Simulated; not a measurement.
The C1–H2 bond of CH3 (SMILES [CH3]) is stretched (multiplicity 2, the rest rigid).
Geometry at rest (charge 0, multiplicity 2):
```xyz
4

C      0.00000     0.00000     0.00000
H      1.06914    -0.14559    -0.00232
H     -0.66065    -0.85311     0.00453
H     -0.40850     0.99869    -0.00221
```

Correlated levels freeze the cores.

The values were computed with an electronic-structure code. Values without a source in brackets are computed.

FIC-MRCISD+Q on CASSCF(3,3)/cc-pVTZ, total energies (hartree):

```tsv
R (Å)	CASSCF	MRCISD	weight c² of the reference
1.079	-39.589600	-39.751206	0.94582
1.888	-39.481286	-39.629388	0.94530
3.453	-39.431137	-39.568423	0.94913
```

Task: Add the Davidson correction (E_MRCISD − E_CASSCF)(1 − c²)/c² and give the energies above the first point at the three levels.

Result: 
Corrections (hartree): -0.009257, -0.008570, -0.007358. Above the first point (kcal/mol):
- R = 1.888 Å: CASSCF 68.0, MRCISD 76.4, with the correction 76.9
- R = 3.453 Å: CASSCF 99.4, MRCISD 114.7, with the correction 115.9
